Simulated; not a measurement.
Geometry (Å), basis def2-TZVPD:
```xyz
2

Cl     0.00000     0.00000    -1.00677
Cl     0.00000     0.00000     1.00677
```

Output of a run of the program:

```
Functional definition: SVWN5
integrals: 0.02 GiB planned
560 factors; their error is unknown
mean field: 0.23 GiB planned
mean field evaluation 1: about -24961.8743 eV, gradient 5.2e0 eV
mean field evaluation 2: about -24961.7704 eV, gradient 7.4e0 eV
mean field evaluation 4: about -24961.9317 eV, gradient 4.0e0 eV
mean field evaluation 8: about -24961.9812 eV, gradient 2.4e0 eV
mean field evaluation 16: about -24961.8657 eV, gradient 5.3e0 eV
mean field -24962.00092044 eV, -917.3366139742 hartree, gradient 1.7e-5 eV, S^2 2.001816; 1 other end points of the search recorded, 0 dependent functions left out
reference -24962.00097162 eV, -917.3366158550 hartree; 18, 16 occupied and 74, 76 virtual orbitals, 560 factors
Total energy: -24962.00097162 eV, -917.3366158550 hartree
```

Question: Write an input that produces this run.

Answer: S^2 near 2 and the 18 and 16 occupied orbitals mark a triplet, an excited state of Cl2 (the ground state is a closed-shell singlet). The input is not unique; one that fits is 
Input:
```yaml
crystal:
  periodic: [false, false, false]
  atoms:
    - {symbol: Cl, position_ang: [-0.00000000, -0.00000000, -1.00677069]}
    - {symbol: Cl, position_ang: [0.00000000, 0.00000000, 1.00677069]}
basis:
  gaussian:
    orbitals: def2-TZVPD
hamiltonian:
  xc: {name: SVWN5}
magnetization: {spin_polarized: true, initial_magnetization: 2}
```
